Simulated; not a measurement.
# AlClH5N: two geometries relaxed, part 2 of 2

Aim: relax the geometries before and after the reaction (ligand exchange), and see whether they are two minima and how far apart in energy. Meant to form: Al1–N5, H8–Cl2; to break: Al1–Cl2, H8–N5. The start is a guess near the saddle point, from which both ends are pulled out.

RKS PBE0-D4/def2-SVP. The steps go on from the part before.

### 4 Pulling towards end B

Springs on the bonds that form and break draw the guess towards this end; the thresholds are loose.

input.yaml reads:

```yaml
crystal:
  periodic: [false, false, false]
  atoms:
    - { symbol: Al, position_ang: [0.0, 0.0, 0.0] }
    - { symbol: Cl, position_ang: [0.0, 0.0, 2.58] }
    - { symbol: H, position_ang: [1.351, 0.0, -0.78] }
    - { symbol: H, position_ang: [-1.351, 0.0, -0.78] }
    - { symbol: "N", position_ang: [0.0928, -2.1047, 0.7] }
    - { symbol: H, position_ang: [-0.4256, -2.8627, 0.1705] }
    - { symbol: H, position_ang: [0.6555, -2.3517, 1.5637] }
    - { symbol: H, position_ang: [0.0645, -1.4634, 1.8747] }
basis:
  gaussian: { orbitals: def2-SVP }
hamiltonian:
  xc: pbe0
  dispersion: d4
relax:
  f_tol: 0.15
  max_steps: 25
  restrain:
    - { distance: [0, 4], at: 1.92, k: 30.0 }
    - { distance: [7, 1], at: 1.37, k: 30.0 }
    - { distance: [0, 1], at: 3.43, k: 30.0 }
    - { distance: [7, 4], at: 2.26, k: 30.0 }
```

On the command line:

```
$ dft run input.yaml --threads 1 --pin off --max-ram 2048MiB --backend cpu --events-out ev --progress --plain --runs-dir out
```

What it wrote:

```text
Warning: RAYON_NUM_THREADS=1 ignored (pool sized by the plan → 1); use --threads N
The last accepted step is kept in <dir> (removed where the run ends without a failure and the disk answers)
Engine: dft, aarch64-unknown-linux-gnu
Functional definition: PBE0
  parameter a = 0.25
  parameter kappa = 0.804
  parameter beta = 0.06672455060314922
  exchange = (1 - a)*pbe_x(kappa = kappa, mu = beta*pi^2/3) + a*exact_x
  correlation = pbe_c(beta = beta)
780 factors; integrals over basis functions are off by at most 4.2e-4 eV
mean field evaluation 1: about -20668.8950 eV, gradient 4.7e1 eV
mean field evaluation 2: about -20659.4542 eV, gradient 7.6e1 eV
mean field evaluation 4: about -20673.6737 eV, gradient 2.9e0 eV
mean field evaluation 8: about -20673.7083 eV, gradient 5.8e-2 eV
mean field evaluation 16: about -20673.7083 eV, gradient 3.2e-5 eV
mean field -20673.70833472 eV, -759.7447681582 hartree, gradient 3.2e-5 eV, S^2 0.000000; 0 other end points of the search recorded, 0 dependent functions left out
the calculation of the forces begins
reference -20673.70836207 eV, -759.7447691633 hartree; 21, 21 occupied and 54, 54 virtual orbitals, 780 factors
relax step   1: F+E_penalty+E_count = -20673.82323042 eV  Δ(F+E_penalty+E_count) = +0.000e0 eV  max|allowed force component| = 3.228e0 eV/Å  E_restraint = 25.90202623 eV  max|allowed force component, restraints' pulls added| = 2.629e1 eV/Å  Δτ_max = 0.0000 Å  (25 SCF iters, accepted)
  distance Al 0 - N 4 = 2.2200 Å
  distance H 7 - Cl 1 = 1.6258 Å
  distance Al 0 - Cl 1 = 2.5800 Å
  distance H 7 - N 4 = 1.3387 Å
these checks for a lower state are left out or cut short: starts, cluster_reference, orbital_swaps, neighbouring_geometries, increment
780 factors; integrals over basis functions are off by at most 4.8e-4 eV
mean field -20673.77581125 eV, -759.7472478750 hartree, gradient 2.8e-5 eV, S^2 0.000000; 0 other end points of the search recorded, 0 dependent functions left out
the calculation of the forces begins
reference -20673.77583904 eV, -759.7472488962 hartree; 21, 21 occupied and 54, 54 virtual orbitals, 780 factors
relax step   2: F+E_penalty+E_count = -20673.88903123 eV  Δ(F+E_penalty+E_count) = -6.580e-2 eV  max|allowed force component| = 3.765e0 eV/Å  E_restraint = 11.12342377 eV  max|allowed force component, restraints' pulls added| = 1.852e1 eV/Å  Δτ_max = 0.1948 Å  (28 SCF iters, accepted)
  distance Al 0 - N 4 = 2.1207 Å
  distance H 7 - Cl 1 = 1.5065 Å
  distance Al 0 - Cl 1 = 2.8948 Å
  distance H 7 - N 4 = 1.6306 Å
these checks for a lower state are left out or cut short: starts, cluster_reference, orbital_swaps, neighbouring_geometries, increment
780 factors; integrals over basis functions are off by at most 8.4e-4 eV
mean field -20674.11055761 eV, -759.7595495767 hartree, gradient 1.6e-5 eV, S^2 0.000000; 0 other end points of the search recorded, 0 dependent functions left out
the calculation of the forces begins
reference -20674.11058596 eV, -759.7595506185 hartree; 21, 21 occupied and 54, 54 virtual orbitals, 780 factors
relax step   3: F+E_penalty+E_count = -20674.22105682 eV  Δ(F+E_penalty+E_count) = -3.320e-1 eV  max|allowed force component| = 3.785e0 eV/Å  E_restraint = 3.06361646 eV  max|allowed force component, restraints' pulls added| = 9.284e0 eV/Å  Δτ_max = 0.1948 Å  (28 SCF iters, accepted)
  distance Al 0 - N 4 = 2.0150 Å
  distance H 7 - Cl 1 = 1.3878 Å
  distance Al 0 - Cl 1 = 3.1314 Å
  distance H 7 - N 4 = 1.9349 Å
these checks for a lower state are left out or cut short: starts, cluster_reference, orbital_swaps, neighbouring_geometries, increment
780 factors; integrals over basis functions are off by at most 1.1e-3 eV
mean field evaluation 32: about -20674.8444 eV, gradient 3.2e-1 eV
mean field -20674.85578963 eV, -759.7869363482 hartree, gradient 1.8e-5 eV, S^2 0.000000; 0 other end points of the search recorded, 0 dependent functions left out
the calculation of the forces begins
reference -20674.85581842 eV, -759.7869374062 hartree; 21, 21 occupied and 54, 54 virtual orbitals, 780 factors
relax step   4: F+E_penalty+E_count = -20674.96258198 eV  Δ(F+E_penalty+E_count) = -7.415e-1 eV  max|allowed force component| = 2.213e0 eV/Å  E_restraint = 0.15407870 eV  max|allowed force component, restraints' pulls added| = 2.041e0 eV/Å  Δτ_max = 0.1946 Å  (28 SCF iters, accepted)
  distance Al 0 - N 4 = 1.8977 Å
  distance H 7 - Cl 1 = 1.3234 Å
  distance Al 0 - Cl 1 = 3.3716 Å
  distance H 7 - N 4 = 2.1952 Å
these checks for a lower state are left out or cut short: starts, cluster_reference, orbital_swaps, neighbouring_geometries, increment
780 factors; integrals over basis functions are off by at most 1.0e-3 eV
mean field -20675.19737856 eV, -759.7994895101 hartree, gradient 6.8e-6 eV, S^2 0.000000; 0 other end points of the search recorded, 0 dependent functions left out
the calculation of the forces begins
reference -20675.19740741 eV, -759.7994905701 hartree; 21, 21 occupied and 54, 54 virtual orbitals, 780 factors
relax step   5: F+E_penalty+E_count = -20675.30267710 eV  Δ(F+E_penalty+E_count) = -3.401e-1 eV  max|allowed force component| = 1.329e0 eV/Å  E_restraint = 0.05082818 eV  max|allowed force component, restraints' pulls added| = 8.173e-1 eV/Å  Δτ_max = 0.1945 Å  (28 SCF iters, accepted)
  distance Al 0 - N 4 = 1.8771 Å
  distance H 7 - Cl 1 = 1.3312 Å
  distance Al 0 - Cl 1 = 3.4310 Å
  distance H 7 - N 4 = 2.2537 Å
these checks for a lower state are left out or cut short: starts, cluster_reference, orbital_swaps, neighbouring_geometries, increment
780 factors; integrals over basis functions are off by at most 9.2e-4 eV
mean field -20675.31878458 eV, -759.8039510987 hartree, gradient 1.7e-5 eV, S^2 0.000000; 0 other end points of the search recorded, 0 dependent functions left out
the calculation of the forces begins
reference -20675.31881356 eV, -759.8039521639 hartree; 21, 21 occupied and 54, 54 virtual orbitals, 780 factors
relax step   6: F+E_penalty+E_count = -20675.42533772 eV  Δ(F+E_penalty+E_count) = -1.227e-1 eV  max|allowed force component| = 1.425e0 eV/Å  E_restraint = 0.04327716 eV  max|allowed force component, restraints' pulls added| = 7.192e-1 eV/Å  Δτ_max = 0.2000 Å  (27 SCF iters, accepted)
  distance Al 0 - N 4 = 1.8764 Å
  distance H 7 - Cl 1 = 1.3397 Å
  distance Al 0 - Cl 1 = 3.4302 Å
  distance H 7 - N 4 = 2.2519 Å
these checks for a lower state are left out or cut short: starts, cluster_reference, orbital_swaps, neighbouring_geometries, increment
780 factors; integrals over basis functions are off by at most 8.9e-4 eV
mean field -20675.40924318 eV, -759.8072753910 hartree, gradient 9.0e-6 eV, S^2 0.000000; 0 other end points of the search recorded, 0 dependent functions left out
the calculation of the forces begins
reference -20675.40927212 eV, -759.8072764545 hartree; 21, 21 occupied and 54, 54 virtual orbitals, 780 factors
relax step   7: F+E_penalty+E_count = -20675.51461158 eV  Δ(F+E_penalty+E_count) = -8.927e-2 eV  max|allowed force component| = 1.316e0 eV/Å  E_restraint = 0.05297075 eV  max|allowed force component, restraints' pulls added| = 8.416e-1 eV/Å  Δτ_max = 0.1989 Å  (26 SCF iters, accepted)
  distance Al 0 - N 4 = 1.8687 Å
  distance H 7 - Cl 1 = 1.3411 Å
  distance Al 0 - Cl 1 = 3.4322 Å
  distance H 7 - N 4 = 2.2524 Å
these checks for a lower state are left out or cut short: starts, cluster_reference, orbital_swaps, neighbouring_geometries, increment
780 factors; integrals over basis functions are off by at most 1.0e-3 eV
mean field evaluation 64: about -20675.4782 eV, gradient 6.0e-6 eV
mean field -20675.47815486 eV, -759.8098078488 hartree, gradient 6.1e-6 eV, S^2 0.000000; 0 other end points of the search recorded, 0 dependent functions left out
the calculation of the forces begins
reference -20675.47818388 eV, -759.8098089150 hartree; 21, 21 occupied and 54, 54 virtual orbitals, 780 factors
relax step   8: F+E_penalty+E_count = -20675.58299677 eV  Δ(F+E_penalty+E_count) = -6.839e-2 eV  max|allowed force component| = 1.254e0 eV/Å  E_restraint = 0.04830454 eV  max|allowed force component, restraints' pulls added| = 2.241e-1 eV/Å  Δτ_max = 0.2000 Å  (26 SCF iters, accepted)
  distance Al 0 - N 4 = 1.8713 Å
  distance H 7 - Cl 1 = 1.3424 Å
  distance Al 0 - Cl 1 = 3.4292 Å
  distance H 7 - N 4 = 2.2506 Å
these checks for a lower state are left out or cut short: starts, cluster_reference, orbital_swaps, neighbouring_geometries, increment
780 factors; integrals over basis functions are off by at most 1.1e-3 eV
mean field -20675.49455276 eV, -759.8104104605 hartree, gradient 2.2e-5 eV, S^2 0.000000; 0 other end points of the search recorded, 0 dependent functions left out
the calculation of the forces begins
reference -20675.49458191 eV, -759.8104115315 hartree; 21, 21 occupied and 54, 54 virtual orbitals, 780 factors
relax step   9: F+E_penalty+E_count = -20675.59900143 eV  Δ(F+E_penalty+E_count) = -1.600e-2 eV  max|allowed force component| = 1.405e0 eV/Å  E_restraint = 0.04761997 eV  max|allowed force component, restraints' pulls added| = 4.185e-2 eV/Å  Δτ_max = 0.1124 Å  (26 SCF iters, accepted)
  distance Al 0 - N 4 = 1.8745 Å
  distance H 7 - Cl 1 = 1.3387 Å
  distance Al 0 - Cl 1 = 3.4258 Å
  distance H 7 - N 4 = 2.2498 Å
780 factors; integrals over basis functions are off by at most 1.1e-3 eV
mean field -20675.49455276 eV, -759.8104104605 hartree, gradient 2.2e-5 eV, S^2 0.000000; 1 other end points of the search recorded, 0 dependent functions left out
the calculation of the forces begins
reference -20675.49458191 eV, -759.8104115315 hartree; 21, 21 occupied and 54, 54 virtual orbitals, 780 factors
Total energy: -20675.59903057 eV, -759.8142499491 hartree
Atom 0 at     0.067860    -0.497872    -0.346586 Å, force     0.040011    -1.227071     0.733578 eV/Å
Atom 1 at    -0.119614     0.176362     3.006983 Å, force     0.001088    -0.829351    -0.493898 eV/Å
Atom 2 at     1.451218     0.239661    -0.562028 Å, force    -0.006298    -0.019526     0.009292 eV/Å
Atom 3 at    -1.348847    -0.008342    -0.855335 Å, force     0.003331    -0.005304     0.025658 eV/Å
Atom 4 at     0.115538    -2.170938     0.497400 Å, force    -0.071167     1.404897    -0.384813 eV/Å
Atom 5 at    -0.665429    -2.820085     0.482087 Å, force    -0.002630     0.015478     0.013250 eV/Å
Atom 6 at     0.978701    -2.672705     0.681942 Å, force     0.014077    -0.004666    -0.009475 eV/Å
Atom 7 at    -0.092229    -1.028580     2.424438 Å, force     0.021588     0.665542     0.106408 eV/Å
Dipole moment:     0.032147    -0.496192    -0.175436 e Å
```

Wall time 22 s (1 thread of Arm Neoverse V2, shared host); peak memory 0.16 GiB.

The steps of the relaxation:

| step | energy from step 1 (eV) | largest force component (eV/Å) |
| --- | --- | --- |
| 1 | 0.0000 | 3.2281 |
| 2 | -0.0658 | 3.7647 |
| 3 | -0.3978 | 3.7849 |
| 4 | -1.1394 | 2.2134 |
| 5 | -1.4794 | 1.3292 |
| 6 | -1.6021 | 1.4245 |
| 7 | -1.6914 | 1.3163 |
| 8 | -1.7598 | 1.2542 |
| 9 | -1.7758 | 1.4049 |

Step 1 is the start. Energies and forces in the table leave out the springs, which the log lists apart; the run stops on the force with the springs' pull added.

After: Bond lengths: Al1–H3 1.582 Å, Al1–H4 1.583 Å, Al1–N5 1.874 Å, N5–H6 1.016 Å, N5–H7 1.015 Å, Cl2–H8 1.339 Å. Angles: H3–Al1–H4 126.5°, H3–Al1–N5 117.1°, H4–Al1–N5 116.3°, Al1–N5–H6 123.0°, Al1–N5–H7 123.0°, H6–N5–H7 109.9°.

Pairs that crossed the distance rule for bonds on the way: came closer Cl2–H8; moved apart Al1–Cl2.

### 5 Relaxing end B

It starts where the restrained run ended.

input.yaml reads:

```yaml
crystal:
  periodic: [false, false, false]
  atoms:
    - { symbol: Al, position_ang: [0.06786, -0.497872, -0.346586] }
    - { symbol: Cl, position_ang: [-0.119614, 0.176362, 3.006983] }
    - { symbol: H, position_ang: [1.451218, 0.239661, -0.562028] }
    - { symbol: H, position_ang: [-1.348847, -0.008342, -0.855335] }
    - { symbol: "N", position_ang: [0.115538, -2.170938, 0.4974] }
    - { symbol: H, position_ang: [-0.665429, -2.820085, 0.482087] }
    - { symbol: H, position_ang: [0.978701, -2.672705, 0.681942] }
    - { symbol: H, position_ang: [-0.092229, -1.02858, 2.424438] }
basis:
  gaussian: { orbitals: def2-SVP }
hamiltonian:
  xc: pbe0
  dispersion: d4
relax:
  f_tol: 0.03
  max_steps: 50
```

On the command line:

```
$ dft run input.yaml --threads 1 --pin off --max-ram 2048MiB --backend cpu --events-out ev --progress --plain --runs-dir out
```

What it wrote (excerpt; [...] marks lines left out):

```text
Warning: RAYON_NUM_THREADS=1 ignored (pool sized by the plan → 1); use --threads N
[...]
[... 1 set-up line as earlier in the session ...]
[...]
772 factors; integrals over basis functions are off by at most 3.7e-4 eV
[...]
mean field -20675.49455126 eV, -759.8104104053 hartree, gradient 2.9e-5 eV, S^2 0.000000; 0 other end points of the search recorded, 0 dependent functions left out
[...]
reference -20675.49458036 eV, -759.8104114745 hartree; 21, 21 occupied and 54, 54 virtual orbitals, 772 factors
relax step   1: F+E_penalty+E_count = -20675.59899992 eV  Δ(F+E_penalty+E_count) = +0.000e0 eV  max|allowed force component| = 1.405e0 eV/Å  Δτ_max = 0.0000 Å  (25 SCF iters, accepted)
[...]
relax step   5: F+E_penalty+E_count = -20676.10384805 eV  Δ(F+E_penalty+E_count) = -1.708e-1 eV  max|allowed force component| = 2.367e0 eV/Å  Δτ_max = 0.1917 Å  (27 SCF iters, accepted)
[...]
reference -20677.57462046 eV, -759.8868515383 hartree; 21, 21 occupied and 54, 54 virtual orbitals, 773 factors
Total energy: -20677.68907645 eV, -759.8910577184 hartree
Atom 0 at     0.006773    -0.116318     0.250557 Å, force    -0.000386     0.000351     0.005433 eV/Å
Atom 1 at    -0.238598     0.689164     2.243046 Å, force    -0.000649     0.010056     0.000377 eV/Å
Atom 2 at     1.449134     0.101658    -0.391359 Å, force     0.004361     0.000643    -0.000419 eV/Å
Atom 3 at    -1.311508    -0.115930    -0.644857 Å, force    -0.004450    -0.000321    -0.001668 eV/Å
Atom 4 at     0.109156    -2.082757     0.861717 Å, force    -0.000567     0.000637     0.001480 eV/Å
Atom 5 at    -0.688511    -2.642404     0.557095 Å, force    -0.000628    -0.003332    -0.002673 eV/Å
Atom 6 at     0.962001    -2.560926     0.568220 Å, force     0.002078    -0.003413    -0.003327 eV/Å
Atom 7 at     0.098750    -2.054986     1.884481 Å, force     0.000241    -0.004622     0.000798 eV/Å
Dipole moment:     0.098044    -1.252740     0.007627 e Å
```

Run time: 39 s. Hardware: 1 thread of Arm Neoverse V2, shared host; peak memory 0.15 GiB.

Step by step:

| step | energy from step 1 (eV) | largest force component (eV/Å) |
| --- | --- | --- |
| 1 | 0.0000 | 1.4049 |
| 2 | -0.1556 | 0.4148 |
| 3 | -0.2311 | 0.8128 |
| 4 | -0.3340 | 1.5665 |
| 5 | -0.5048 | 2.3667 |
| 6 | -1.0379 | 2.4863 |
| 7 | -1.4653 | 2.6591 |
| 8x | -1.2524 | 9.4623 |
| 9 | -1.7992 | 1.2404 |
| 10 | -1.9096 | 0.9371 |
| 11 | -2.0298 | 0.3387 |
| 12 | -2.0715 | 0.1937 |
| 13x | -2.0590 | 0.6802 |
| 14 | -2.0883 | 0.0511 |
| 15x | -2.0840 | 0.2730 |
| 16 | -2.0901 | 0.0101 |

Step 1 is the start. 3 steps were tried and not accepted (marked x).

After: Bond lengths: Al1–Cl2 2.163 Å, Al1–H3 1.594 Å, Al1–H4 1.594 Å, Al1–N5 2.062 Å, N5–H6 1.021 Å, N5–H7 1.021 Å, N5–H8 1.023 Å. Angles: Cl2–Al1–H3 115.0°, Cl2–Al1–H4 115.1°, Cl2–Al1–N5 95.0°, H3–Al1–H4 121.5°, H3–Al1–N5 101.8°, H4–Al1–N5 102.0°, Al1–N5–H6 113.3°, Al1–N5–H7 113.8°, Al1–N5–H8 105.7°, H6–N5–H7 108.1°, H6–N5–H8 107.8°, H7–N5–H8 108.0°.

Pairs that crossed the distance rule for bonds on the way: came closer Al1–Cl2, N5–H8; moved apart Cl2–H8.

### 6 Outcome

This closing draws on all 2 parts.

| quantity | value |
| --- | --- |
| end A | 8 moves, 1.060 eV lower |
| end B | 12 moves, 2.090 eV lower |
| largest difference between the ends | 0.21 Å |
| end B relative to end A | +0.000 eV |

What this shows: Both starts fell into the same minimum (no atom differs by more than 0.21 Å), so from this start no second minimum was found and no band was run; another arrangement could still be one.
